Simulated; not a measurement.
System: hcp Ti. Method: PBE (plane waves, PAW).

A relaxed, unreconstructed slab of the (11-20) face has 20 atoms, two equal faces of 23.701 Å² each and an energy of -49987.7077 eV. A bulk cell of 4 atoms with the same orientation and in-plane k mesh has -9998.6660 eV. Energies are extrapolated to zero smearing.

Numerical settings: plane-wave cutoff 500 eV, 12×12×1 k mesh (along the axes of the cell as run), Fermi–Dirac smearing 0.1 eV, scalar-relativistic PAW data made under PBE.

Worked out: γ = (E_slab − N E_bulk per atom)/2A = [-49987.7077 − 20 × (-9998.6660/4)]/(2 × 23.701) = 0.1186 eV/Å². With 16.022 J/m² per eV/Å² this is 1.90 J/m², or 2.81 eV per surface cell and face.

The program is a first-principles code.
